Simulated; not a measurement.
Born–Oppenheimer molecular dynamics of CH3NSi (6 atoms, charge 0, multiplicity 1). It starts at the highest image of a converged band. Of that band: Neighbouring images differ by up to 1.7 eV, so the band resolves the path poorly. A vibrational analysis at the climbing image gives one clearly imaginary mode, 1595i cm⁻¹: a first-order saddle point.

These are results of an electronic-structure code, RKS PBE0-D4/STO-3G, not measurements.

```
ensemble                      : NVE (velocity Verlet)
time step                     : 0.5 fs
steps asked                   : 200
starting velocities drawn for : 100 K
seed                          : 6463
```

First frame:

```xyz
6
Properties=species:S:1:pos:R:3
C -1.076 -0.806 0.015
N 0.279 -1.022 0.445
Si 0.013 0.749 -0.033
H -0.229 -1.577 -0.604
H 0.923 1.137 -1.083
H 0.133 1.456 1.213
```

(1) How far do the bonds stretch over the last three quarters of this one trajectory? (Pairs bonded in most of those frames.)

Results:

(1) 
```tsv
bond	mean (Å)	spread (Å)	shortest	longest
C1–N2	1.426	0.110	1.24	1.62
C1–Si3	1.968	0.089	1.82	2.13
N2–Si3	1.824	0.078	1.71	1.96
N2–H4	1.089	0.049	1.00	1.19
Si3–H5	1.450	0.014	1.42	1.47
Si3–H6	1.449	0.012	1.43	1.47
```

Mean temperature of the second half: 1896 K. The conserved energy stayed within 0.82 meV per atom of its start (net change 0.14 meV per atom), so the integration is sound. The kinetic energy rose, since the run started high on the potential surface and went downhill. A run of 0.1 ps of so small a system gives no equilibrium averages. The orbitals stay closed-shell, which can raise the energy where a bond breaks towards radicals; this wasn't checked here. Limits of this set-up: minimal basis.

Run time: 2.4 min on 1 thread of Arm Neoverse V2, on a shared host, peak memory 0.075 GiB.
